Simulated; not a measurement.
## Nudged elastic band run: C₂H₃FS₂

input.yaml

```yaml
crystal:
  periodic: [false, false, false]
  atoms:
    - { symbol: F, position_ang: [-1.971925, 0.270796, 1.082373] }
    - { symbol: C, position_ang: [-0.726438, 0.730742, 0.625326] }
    - { symbol: S, position_ang: [0.685347, -0.377365, 1.173553] }
    - { symbol: C, position_ang: [0.834791, -0.727659, -0.675576] }
    - { symbol: S, position_ang: [-0.5101, 0.479494, -1.221726] }
    - { symbol: H, position_ang: [-0.620211, 1.765494, 0.94245] }
    - { symbol: H, position_ang: [1.810544, -0.440406, -1.05982] }
    - { symbol: H, position_ang: [0.590092, -1.758296, -0.92218] }
basis:
  gaussian: { orbitals: "6-31G" }
hamiltonian:
  xc: pbe0
neb:
  order_check: false
  images: 9
  f_tol: 0.03
  max_iterations: 33
  final_atoms:
    - { symbol: F, position_ang: [-1.8157321, -0.15067847, 0.47698878] }
    - { symbol: C, position_ang: [-0.64362856, 0.62205122, 0.47262328] }
    - { symbol: S, position_ang: [0.83762695, -0.56118767, 0.83942785] }
    - { symbol: C, position_ang: [0.69518233, -0.58447181, -1.36193382] }
    - { symbol: S, position_ang: [-0.13441067, 1.25714984, -1.16878478] }
    - { symbol: H, position_ang: [-0.72045385, 1.38061066, 1.24724982] }
    - { symbol: H, position_ang: [1.75748134, -0.31234338, -1.62625931] }
    - { symbol: H, position_ang: [0.11603456, -1.70833039, 1.06508818] }
  initial_path:
    images:
      - { positions_ang: [[-1.971925, 0.270796, 1.082373], [-0.726438, 0.730742, 0.625326], [0.685347, -0.377365, 1.173553], [0.834791, -0.727659, -0.675576], [-0.5101, 0.479494, -1.221726], [-0.620211, 1.765494, 0.94245], [1.810544, -0.440406, -1.05982], [0.590092, -1.758296, -0.92218]] }
      - { positions_ang: [[-1.93198833, 0.19541834, 0.97782065], [-0.72368749, 0.72813045, 0.62058363], [0.70594356, -0.35122254, 1.1043996], [0.78197994, -0.69685729, -0.72661865], [-0.42550866, 0.61315334, -1.19371452], [-0.6576536, 1.72974545, 1.01062569], [1.7311166, -0.51269404, -1.15115498], [0.61189797, -1.76287371, -0.6975414]] }
      - { positions_ang: [[-1.89205166, 0.12004068, 0.8732683], [-0.72093698, 0.7255189, 0.61584126], [0.72654012, -0.32508007, 1.03524619], [0.72916888, -0.66605559, -0.77766131], [-0.34091732, 0.74681268, -1.16570304], [-0.6950962, 1.6939969, 1.07880137], [1.6516892, -0.58498209, -1.24248997], [0.63370395, -1.76745142, -0.4729028]] }
      - { positions_ang: [[-1.85211499, 0.04466302, 0.76871594], [-0.71818647, 0.72290736, 0.61109889], [0.74713669, -0.29893761, 0.96609279], [0.67635782, -0.63525388, -0.82870396], [-0.25632598, 0.88047202, -1.13769156], [-0.73253879, 1.65824835, 1.14697706], [1.57226181, -0.65727013, -1.33382495], [0.65550992, -1.77202913, -0.24826419]] }
      - { positions_ang: [[-1.81217832, -0.03071464, 0.66416359], [-0.71543596, 0.72029581, 0.60635652], [0.76773325, -0.27279515, 0.89693938], [0.62354676, -0.60445217, -0.87974662], [-0.17173464, 1.01413136, -1.10968008], [-0.76998139, 1.6224998, 1.21515274], [1.49283441, -0.72955817, -1.42515994], [0.6773159, -1.77660684, -0.02362559]] }
      - { positions_ang: [[-1.77224165, -0.10609229, 0.55961124], [-0.71268545, 0.71768426, 0.60161415], [0.78832981, -0.24665268, 0.82778598], [0.5707357, -0.57365046, -0.93078927], [-0.0871433, 1.1477907, -1.0816686], [-0.80742399, 1.58675125, 1.28332843], [1.41340701, -0.80184622, -1.51649492], [0.69912187, -1.78118455, 0.20101301]] }
      - { positions_ang: [[-1.78093974, -0.11500953, 0.54308675], [-0.69887407, 0.69855765, 0.57581597], [0.79818924, -0.30955968, 0.83011435], [0.59562503, -0.57581473, -1.01701818], [-0.09659678, 1.16966253, -1.09909184], [-0.79002996, 1.54552313, 1.27611271], [1.48222188, -0.70394565, -1.5384478], [0.58250441, -1.76661372, 0.37382804]] }
      - { positions_ang: [[-1.78963783, -0.12392676, 0.52656226], [-0.68506269, 0.67943104, 0.5500178], [0.80804867, -0.37246668, 0.83244273], [0.62051436, -0.577979, -1.10324709], [-0.10605025, 1.19153436, -1.11651507], [-0.77263593, 1.50429501, 1.26889698], [1.55103674, -0.60604508, -1.56040068], [0.46588695, -1.75204288, 0.54664308]] }
      - { positions_ang: [[-1.79833592, -0.132844, 0.51003776], [-0.67125132, 0.66030443, 0.52421963], [0.81790809, -0.43537368, 0.8347711], [0.64540368, -0.58014327, -1.189476], [-0.11550373, 1.21340619, -1.13393831], [-0.75524191, 1.46306689, 1.26168126], [1.61985161, -0.50814451, -1.58235355], [0.34926949, -1.73747205, 0.71945811]] }
      - { positions_ang: [[-1.80703401, -0.14176123, 0.49351327], [-0.65743994, 0.64117783, 0.49842145], [0.82776752, -0.49828068, 0.83709948], [0.67029301, -0.58230754, -1.27570491], [-0.1249572, 1.23527801, -1.15136154], [-0.73784788, 1.42183878, 1.25446554], [1.68866647, -0.41024395, -1.60430643], [0.23265202, -1.72290122, 0.89227315]] }
      - { positions_ang: [[-1.8157321, -0.15067847, 0.47698878], [-0.64362856, 0.62205122, 0.47262328], [0.83762695, -0.56118767, 0.83942785], [0.69518233, -0.58447181, -1.36193382], [-0.13441067, 1.25714984, -1.16878478], [-0.72045385, 1.38061066, 1.24724982], [1.75748134, -0.31234338, -1.62625931], [0.11603456, -1.70833039, 1.06508818]] }
```

Command:

```bash
$ dft run input.yaml --threads 1 --pin off --max-ram 2048MiB --backend cpu --events-out ev --progress --plain --runs-dir out
```

Output, in part (warnings, iteration lines):

```
NEB end point (image 0): max|allowed force component| = 3.119e-3 eV/Å (the criterion of neb.relax_end_points is 1.000e-2)
NEB end point (image 10): max|allowed force component| = 8.863e-3 eV/Å (the criterion of neb.relax_end_points is 1.000e-2)
NEB iter   1: max|band force component| = 5.396e0 eV/Å  barrier→ = 6.4585 eV  barrier← = 2.3364 eV  Δτ_max = 0.2000 Å  (282 SCF iters)
NEB iter   2: max|band force component| = 3.373e0 eV/Å  barrier→ = 5.0559 eV  barrier← = 0.9337 eV  Δτ_max = 0.2000 Å  (279 SCF iters)
NEB iter   3: max|band force component| = 2.213e0 eV/Å  barrier→ = 4.6161 eV  barrier← = 0.4939 eV  Δτ_max = 0.2000 Å  (264 SCF iters)
NEB iter   4: max|band force component| = 2.462e0 eV/Å  barrier→ = 4.4779 eV  barrier← = 0.3557 eV  Δτ_max = 0.0997 Å  (255 SCF iters)
NEB iter   5: max|band force component| = 7.429e-1 eV/Å  barrier→ = 4.3946 eV  barrier← = 0.2725 eV  Δτ_max = 0.1554 Å  (257 SCF iters)
NEB iter   6: max|band force component| = 8.117e-1 eV/Å  barrier→ = 4.2911 eV  barrier← = 0.1689 eV  Δτ_max = 0.0792 Å  (261 SCF iters)
NEB iter   7: max|band force component| = 6.753e-1 eV/Å  barrier→ = 4.2362 eV  barrier← = 0.1141 eV  Δτ_max = 0.0783 Å  (270 SCF iters)
NEB iter   8: max|band force component| = 8.577e-1 eV/Å  barrier→ = 4.1842 eV  barrier← = 0.0620 eV  Δτ_max = 0.0785 Å  (269 SCF iters)
NEB iter   9: max|band force component| = 1.134e0 eV/Å  barrier→ = 4.1780 eV  barrier← = 0.0559 eV  Δτ_max = 0.0783 Å  (270 SCF iters)
NEB iter  10: max|band force component| = 1.166e0 eV/Å  barrier→ = 4.1660 eV  barrier← = 0.0439 eV  Δτ_max = 0.0784 Å  (266 SCF iters)
NEB iter  11: max|band force component| = 1.264e0 eV/Å  barrier→ = 4.1609 eV  barrier← = 0.0388 eV  Δτ_max = 0.0771 Å  (272 SCF iters)
NEB iter  12: max|band force component| = 1.058e0 eV/Å  barrier→ = 4.1569 eV  barrier← = 0.0348 eV  Δτ_max = 0.1412 Å  (270 SCF iters)
NEB iter  13: max|band force component| = 9.872e-1 eV/Å  barrier→ = 4.1566 eV  barrier← = 0.0344 eV  Δτ_max = 0.1579 Å  (283 SCF iters)
NEB iter  14: max|band force component| = 2.777e0 eV/Å  barrier→ = 4.1583 eV  barrier← = 0.0362 eV  Δτ_max = 0.0796 Å  (284 SCF iters)
NEB iter  15: max|band force component| = 1.190e0 eV/Å  barrier→ = 4.1593 eV  barrier← = 0.0372 eV  Δτ_max = 0.1577 Å  (267 SCF iters)
NEB iter  16: max|band force component| = 3.180e0 eV/Å  barrier→ = 4.1628 eV  barrier← = 0.0406 eV  Δτ_max = 0.0807 Å  (276 SCF iters)
NEB iter  17: max|band force component| = 1.811e0 eV/Å  barrier→ = 4.1636 eV  barrier← = 0.0414 eV  Δτ_max = 0.0780 Å  (269 SCF iters)
NEB iter  18: max|band force component| = 7.350e-1 eV/Å  barrier→ = 4.1639 eV  barrier← = 0.0417 eV  Δτ_max = 0.1574 Å  (265 SCF iters)
NEB iter  19: max|band force component| = 1.887e0 eV/Å  barrier→ = 4.1654 eV  barrier← = 0.0432 eV  Δτ_max = 0.0780 Å  (273 SCF iters)
NEB iter  20: max|band force component| = 1.463e0 eV/Å  barrier→ = 4.1665 eV  barrier← = 0.0444 eV  Δτ_max = 0.0786 Å  (267 SCF iters)
NEB iter  21: max|band force component| = 2.226e0 eV/Å  barrier→ = 4.1656 eV  barrier← = 0.0434 eV  Δτ_max = 0.0392 Å  (265 SCF iters)
NEB iter  22: max|band force component| = 1.070e0 eV/Å  barrier→ = 4.1656 eV  barrier← = 0.0434 eV  Δτ_max = 0.0789 Å  (231 SCF iters)
NEB iter  23: max|band force component| = 1.370e0 eV/Å  barrier→ = 4.1670 eV  barrier← = 0.0449 eV  Δτ_max = 0.0394 Å  (266 SCF iters)
NEB iter  24: max|band force component| = 8.768e-1 eV/Å  barrier→ = 4.1670 eV  barrier← = 0.0449 eV  Δτ_max = 0.0781 Å  (252 SCF iters)
NEB iter  25: max|band force component| = 1.987e0 eV/Å  barrier→ = 4.1674 eV  barrier← = 0.0452 eV  Δτ_max = 0.0394 Å  (251 SCF iters)
NEB iter  26: max|band force component| = 8.653e-1 eV/Å  barrier→ = 4.1674 eV  barrier← = 0.0452 eV  Δτ_max = 0.0784 Å  (240 SCF iters)
NEB iter  27: max|band force component| = 1.480e0 eV/Å  barrier→ = 4.1675 eV  barrier← = 0.0453 eV  Δτ_max = 0.0392 Å  (249 SCF iters)
NEB iter  28: max|band force component| = 1.060e0 eV/Å  barrier→ = 4.1677 eV  barrier← = 0.0455 eV  Δτ_max = 0.0197 Å  (243 SCF iters)
NEB iter  29: max|band force component| = 4.719e-1 eV/Å  barrier→ = 4.1676 eV  barrier← = 0.0454 eV  CI = image 9  Δτ_max = 0.0392 Å  (230 SCF iters)
NEB iter  30: max|band force component| = 1.417e0 eV/Å  barrier→ = 4.1707 eV  barrier← = 0.0485 eV  CI = image 9  Δτ_max = 0.0196 Å  (245 SCF iters)
NEB iter  31: max|band force component| = 5.911e-1 eV/Å  barrier→ = 4.1719 eV  barrier← = 0.0498 eV  CI = image 9  Δτ_max = 0.0098 Å  (249 SCF iters)
NEB iter  32: max|band force component| = 4.135e-1 eV/Å  barrier→ = 4.1724 eV  barrier← = 0.0502 eV  CI = image 9  Δτ_max = 0.0098 Å  (258 SCF iters)
NEB iter  33: max|band force component| = 3.179e-1 eV/Å  barrier→ = 4.1728 eV  barrier← = 0.0506 eV  CI = image 9  Δτ_max = 0.0196 Å  (252 SCF iters)
Error: NEB band did not converge after 33 iterations: max|band force component| = 3.18e-1 eV/Å (threshold 3.0e-2); raise `neb.max_iterations` in a new run, which can start from the last band evaluated (`neb.initial_path`, with `crystal.atoms` and `neb.final_atoms` set to its first and last images), …
```

The run ended unconverged. The band didn't meet its force threshold, so its energies are provisional: the largest band force was still 0.32 eV/Å, and over the last iterations the top stayed at 4.17 eV. The orbitals stay closed-shell, which can raise the energy where a bond breaks towards radicals; this wasn't checked here. Limits of this set-up: no polarisation functions.

Final band (atoms are numbered from 1 in the order of the input):

| image | path coordinate (Å) | energy (eV) | C4–H8 (Å) | S3–H8 (Å) |
| --- | --- | --- | --- | --- |
| 0 | 0.00 | 0.00 | 1.09 | 2.51 |
| 1 | 0.86 | 0.12 | 1.09 | 2.48 |
| 2 | 1.72 | 1.37 | 1.08 | 2.56 |
| 3 | 2.59 | 1.32 | 1.09 | 2.86 |
| 4 | 3.46 | 1.07 | 1.09 | 2.90 |
| 5 | 4.35 | 1.13 | 1.09 | 2.43 |
| 6 | 5.20 | 2.41 | 1.40 | 1.76 |
| 7 | 6.04 | 3.16 | 2.30 | 1.38 |
| 8 | 6.89 | 4.02 | 2.63 | 1.37 |
| 9 | 7.73 | 4.17 | 2.64 | 1.37 |
| 10 | 8.71 | 4.12 | 2.74 | 1.37 |

Time of the run: 25 min on 1 thread of Arm Neoverse N1 (shared host), peak memory 0.15 GiB.
